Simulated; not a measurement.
Compare A (`CC1N=C1N`) with its isomer B (`C=NC(C)=N`).

Isolated molecules relaxed with PBE0-D4/def2-TZVP; ΔE leaves out vibrations. CBS: MP2 limit from def2 TZ/QZ plus the TZ coupled-cluster correction, frozen cores. Functionals use def2-TZVPP. B3LYP here is the variant with VWN-RPA as its local correlation; programs differ in this. Each species was taken in one conformer, which may not be the lowest.

A:

Z-matrix (Å, degrees):
```
C
C 1 1.502
H 1 1.093 2 110.5
H 1 1.094 2 111.4 3 119.5
H 1 1.092 2 110.8 3 -119.7
N 2 1.529 1 118.9 3 81.5
C 2 1.432 1 123.1 3 140.6
H 2 1.092 1 115.0 3 -60.5
N 7 1.336 2 148.9 1 79.4
H 9 1.003 7 119.5 2 -12.7
H 9 1.006 7 119.1 2 -171.0
```

B:

```xyz
11

C    -1.0314    1.0593   -1.1307
N    -0.7431   -0.1111   -0.7670
C    -0.0696   -0.3250    0.4457
C     1.3219   -0.8400    0.2794
N    -0.5919   -0.1867    1.5926
H    -0.7531    1.9508   -0.5562
H    -1.5847    1.2082   -2.0573
H     1.3126   -1.7520   -0.3216
H     1.9370   -0.1097   -0.2536
H     1.7542   -1.0424    1.2568
H    -1.5520    0.1484    1.5119
```

**Question.** Which is lower in electronic energy at CCSD(T)/CBS, and by how much? (Estimate.)

**Answer.** Computed: B, by 62.4 kJ/mol.

**Question.** Give E(B) − E(A) in kJ/mol with ωB97M-V, B3LYP, PBE-D4, CCSD/def2-TZVPP, B2PLYP, CCSD(T)/def2-TZVPP, MP2/def2-TZVPP. (Estimate.)

**Answer.** Computed: ωB97M-V -55.1, B3LYP -63.6, PBE-D4 -47.0, CCSD/def2-TZVPP -64.8, B2PLYP -61.4, CCSD(T)/def2-TZVPP -65.1, MP2/def2-TZVPP -48.7. None reverses the order clearly.

Largest T1 diagnostic: 0.013.

In def2-TZVPP, CCSD(T) changes the Hartree–Fock value by +12.2 kJ/mol (the triples alone add −0.3 kJ/mol) and MP2 changes it by +28.6 kJ/mol. From PBE to PBE0 (25 % exact exchange), in def2-TZVPP and without D4, E(B) − E(A) moves by +4.5 kJ/mol.

Wall-clock times of runs on species here (11 atoms): PBE0-D4/def2-TZVPP single point (2 runs), 1.2 to 3.4 s each; B97M-V/def2-TZVPP single point, 4.9 s; PBE-D4/def2-TZVPP single point (2 runs), 1.2 to 9.5 s each; PBE0-D4/def2-TZVP relaxation (2 runs), 20 to 37 s each; CCSD(T)/def2-TZVPP single point (2 runs), 32 s to 1.7 min each; PBE0-D4/def2-TZVP vibrational analysis, 94 s. They ran on 4 threads of Intel Xeon 6975P-C or Intel Xeon Platinum 8259CL (where recorded). Some hosts were shared, and the program was a development build.
